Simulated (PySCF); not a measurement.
Gas-phase reaction: 2 AlClF2 = 2 Al + 2 F2 + Cl2

Method: PySCF energies plus ideal-gas RRHO corrections (1 bar). The comparison is the NASA 1993 polynomial table, which mixes measured and estimated data. † marks an energy on the PBE0/def2-TZVP geometry and frequencies; other levels use their own. MP2 and CCSD(T) freeze the core. Open shells (unrestricted): Al (multiplicity 2); the rest are closed-shell singlets. Spin-orbit splitting is ignored; it lowers the true energy and changes the entropy of Al. B3LYP is the form with VWN-RPA correlation. MP2 isn't extrapolated to the basis-set limit. CCSD(T) isn't extrapolated to the basis-set limit. The table's entry may be an old estimate for AlClF2 (not checked at source).

```
level               ΔH°(298 K), kJ
------------------  --------------
table                       2657.7
B3LYP/def2-TZVP†            2587.4
CCSD(T)/def2-SVP†              [?]
HF/def2-TZVP†               2665.7
M06-2X/def2-TZVP†              [?]
MP2/def2-TZVPP†             2761.6
PBE/def2-TZVP†              2504.6
PBE0/def2-TZVP              2592.2
r2SCAN/def2-TZVP†              [?]
LDA/def2-TZVP†              2629.0
ωB97M-V/def2-TZVP†             [?]
```

Problem. Complete the blanks.

Solution. 
- CCSD(T)/def2-SVP†, ΔH°(298 K), kJ: 2588.3
- M06-2X/def2-TZVP†, ΔH°(298 K), kJ: 2690.4
- r2SCAN/def2-TZVP†, ΔH°(298 K), kJ: 2661.2
- ωB97M-V/def2-TZVP†, ΔH°(298 K), kJ: 2643.6
